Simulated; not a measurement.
**Molecular dynamics of H$_{3}$N**

The input (input.yaml):

```yaml
crystal:
  periodic: [false, false, false]
  atoms:
    - { symbol: "N", position_ang: [-0.075956, 0.271047, 0.120525] }
    - { symbol: H, position_ang: [0.491221, -0.308424, 0.743866] }
    - { symbol: H, position_ang: [-0.883006, -0.308553, -0.121885] }
    - { symbol: H, position_ang: [0.467742, 0.34592, -0.742506] }
basis:
  gaussian: { orbitals: def2-SVP }
hamiltonian:
  xc: b3lyp
  dispersion: d4
md:
  timestep: 1.0
  n_steps: 166
  ensemble: nvt_nose_hoover
  temperature: 300.0
  initial_velocities: maxwell_boltzmann
  seed: 113972
  nose_hoover: { tau: 20.0, chain_length: 5 }
  masses: [{ species: H, mass: 3.016 }]
scf:
  lower_state_search: "off"
```

Launched with:

```bash
$ dft run input.yaml --threads 1 --pin off --max-ram 2048MiB --backend cpu --events-out ev --progress --plain --runs-dir out
```

It starts from a relaxed structure.

Output, in part (step lines, the closing report, with atoms numbered from 0):

```
md step     0: t =     0.00 fs  T =   300.0 K  F+E_penalty+E_count = -1537.71924774 eV  E_kin = 0.077556 eV  conserved = -1537.64169174 eV  (12 SCF iters)
md step     1: t =     1.00 fs  T =   269.9 K  F+E_penalty+E_count = -1537.71123944 eV  E_kin = 0.069770 eV  conserved = -1537.64147431 eV  (14 SCF iters)
md step     2: t =     2.00 fs  T =   195.9 K  F+E_penalty+E_count = -1537.69131501 eV  E_kin = 0.050633 eV  conserved = -1537.64072352 eV  (15 SCF iters)
md step     3: t =     3.00 fs  T =   121.0 K  F+E_penalty+E_count = -1537.67110536 eV  E_kin = 0.031288 eV  conserved = -1537.63995131 eV  (15 SCF iters)
md step     4: t =     4.00 fs  T =    88.0 K  F+E_penalty+E_count = -1537.66225474 eV  E_kin = 0.022740 eV  conserved = -1537.63978926 eV  (15 SCF iters)
md step     5: t =     5.00 fs  T =   106.1 K  F+E_penalty+E_count = -1537.66726541 eV  E_kin = 0.027436 eV  conserved = -1537.64032687 eV  (15 SCF iters)
md step     6: t =     6.00 fs  T =   147.0 K  F+E_penalty+E_count = -1537.67813473 eV  E_kin = 0.038007 eV  conserved = -1537.64102675 eV  (15 SCF iters)
md step     7: t =     7.00 fs  T =   170.8 K  F+E_penalty+E_count = -1537.68396812 eV  E_kin = 0.044150 eV  conserved = -1537.64133241 eV  (15 SCF iters)
[... lines left out ...]
md step   163: t =   163.00 fs  T =   125.1 K  F+E_penalty+E_count = -1537.70521209 eV  E_kin = 0.032331 eV  conserved = -1537.64104045 eV  (15 SCF iters)
md step   164: t =   164.00 fs  T =   160.9 K  F+E_penalty+E_count = -1537.71254671 eV  E_kin = 0.041588 eV  conserved = -1537.64124592 eV  (15 SCF iters)
md step   165: t =   165.00 fs  T =   177.0 K  F+E_penalty+E_count = -1537.71400821 eV  E_kin = 0.045747 eV  conserved = -1537.64124655 eV  (15 SCF iters)
md step   166: t =   166.00 fs  T =   170.2 K  F+E_penalty+E_count = -1537.70904558 eV  E_kin = 0.043987 eV  conserved = -1537.64099367 eV  (14 SCF iters)
Total energy: -1537.70920054 eV, -56.5097708231 hartree
Atom 0 at    -0.078669     0.271130     0.118587 Å, force     0.569922     0.377399     0.477258 eV/Å
Atom 1 at     0.490861    -0.308570     0.740070 Å, force    -0.000162     0.038057     0.038688 eV/Å
Atom 2 at    -0.867155    -0.303306    -0.115583 Å, force    -0.731322    -0.477117    -0.218825 eV/Å
Atom 3 at     0.464852     0.340433    -0.736012 Å, force     0.161562     0.061661    -0.297121 eV/Å
Dipole moment:     0.092260    -0.326194    -0.143559 e Å
```

The steps, from the saved trajectory:

| time (fs) | T (K) | potential energy less start (eV) | conserved less start (meV/atom) |
| --- | --- | --- | --- |
| 0.0 | 300 | 0.000 | 0.00 |
| 5.0 | 106 | 0.052 | 0.34 |
| 10.0 | 63 | 0.066 | 0.39 |
| 15.0 | 282 | 0.015 | 0.10 |
| 20.0 | 173 | 0.061 | 0.52 |
| 25.0 | 165 | 0.082 | 0.49 |
| 30.0 | 353 | 0.052 | 0.32 |
| 35.0 | 373 | 0.088 | 0.73 |
| 40.0 | 219 | 0.149 | 0.84 |
| 45.0 | 349 | 0.123 | 0.75 |
| 50.0 | 684 | 0.043 | 0.58 |
| 55.0 | 262 | 0.145 | 0.98 |
| 60.0 | 244 | 0.145 | 0.74 |
| 65.0 | 561 | 0.059 | 0.61 |
| 70.0 | 296 | 0.112 | 0.97 |
| 75.0 | 282 | 0.103 | 0.46 |
| 80.0 | 364 | 0.077 | 0.61 |
| 85.0 | 259 | 0.089 | 0.80 |
| 90.0 | 261 | 0.076 | 0.29 |
| 95.0 | 231 | 0.080 | 0.57 |
| 100.0 | 315 | 0.046 | 0.53 |
| 105.0 | 246 | 0.052 | 0.20 |
| 110.0 | 80 | 0.092 | 0.55 |
| 115.0 | 262 | 0.033 | 0.35 |
| 120.0 | 243 | 0.021 | 0.13 |
| 125.0 | 50 | 0.062 | 0.39 |
| 130.0 | 135 | 0.029 | 0.25 |
| 135.0 | 149 | 0.013 | 0.12 |
| 140.0 | 49 | 0.034 | 0.23 |
| 145.0 | 74 | 0.025 | 0.22 |
| 150.0 | 137 | 0.006 | 0.11 |
| 155.0 | 59 | 0.027 | 0.19 |
| 160.0 | 32 | 0.036 | 0.26 |
| 165.0 | 177 | 0.005 | 0.11 |

The run went to its last step. The conserved energy stayed within 0.98 meV per atom of its start (net change 0.17 meV per atom), so the integration is sound. The mean temperature of the second half is 45 % below the set value. A run of 0.17 ps of so small a system gives no equilibrium averages.

The same pairs are bonded in the first frame and the last. Pairs count as bonded within 1.25 times the sum of covalent radii (0.12 Å more for H–H).

Last frame:

```xyz
4
Properties=species:S:1:pos:R:3
N -0.079 0.271 0.119
H 0.491 -0.309 0.740
H -0.867 -0.303 -0.116
H 0.465 0.340 -0.736
```

Run time: 32 s on 1 thread of Arm Neoverse V2 (shared host), peak memory 0.07 GiB.
